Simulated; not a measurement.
Job for the program: R-SVWN5/def2-TZVPPD on C3H8 (a complex). Files ending in .json are basis or fitting sets from the Basis Set Exchange.

Input:
```yaml
crystal:
  periodic: [false, false, false]
  atoms:
    - {symbol: C, position_ang: [-0.02385313, 0.00879321, -0.10415846]}
    - {symbol: H, position_ang: [-0.36699033, 1.00581050, -0.37762438]}
    - {symbol: H, position_ang: [0.89607436, 0.08771223, 0.47345059]}
    - {symbol: H, position_ang: [-0.78793375, -0.48643654, 0.49342690]}
    - {symbol: H, position_ang: [0.16271522, -0.57005005, -1.00766269]}
    - {symbol: C, position_ang: [0.23865798, -0.63170144, 3.72224193]}
    - {symbol: C, position_ang: [-0.19825343, 0.61677491, 3.65189772]}
    - {symbol: H, position_ang: [0.41551567, -1.12095681, 4.67249195]}
    - {symbol: H, position_ang: [0.43768181, -1.21527586, 2.83175695]}
    - {symbol: H, position_ang: [-0.37436668, 1.10456881, 2.70117652]}
    - {symbol: H, position_ang: [-0.39739431, 1.20131994, 4.54201181]}
basis:
  gaussian:
    orbitals: def2-TZVPPD.json
hamiltonian:
  xc: {name: SVWN5}
scf: {lower_state_search: off}
```

Program output:

```
WARN dft: RAYON_NUM_THREADS=1 ignored (pool sized by the plan → 1); use --threads N
Functional definition: SVWN5
these checks for a lower state are left out or cut short: stability, starts, cluster_reference, orbital_swaps, neighbouring_geometries, increment
integrals: 0.10 GiB planned
994 factors; their error is unknown
mean field: 1.04 GiB planned
mean field evaluation 1: about -3193.5568 eV, gradient 8.5e1 eV
mean field evaluation 2: about -3172.6304 eV, gradient 1.2e2 eV
mean field evaluation 4: about -3210.2755 eV, gradient 5.3e0 eV
mean field evaluation 8: about -3210.3414 eV, gradient 1.8e-1 eV
mean field evaluation 16: about -3210.3050 eV, gradient 2.5e-5 eV
mean field -3210.30503907 eV, -117.9765341628 hartree, gradient 1.7e-6 eV, S^2 0.000000; 0 other end points of the search recorded, 0 dependent functions left out
reference -3210.30508226 eV, -117.9765357500 hartree; 13, 13 occupied and 234, 234 virtual orbitals, 994 factors
Total energy: -3210.30508226 eV, -117.9765357500 hartree
Checks for a lower state left out: stability, starts, cluster_reference, orbital_swaps, neighbouring_geometries, increment
```

Self-consistency was reached.

Cost: very roughly 1.5 core-seconds.
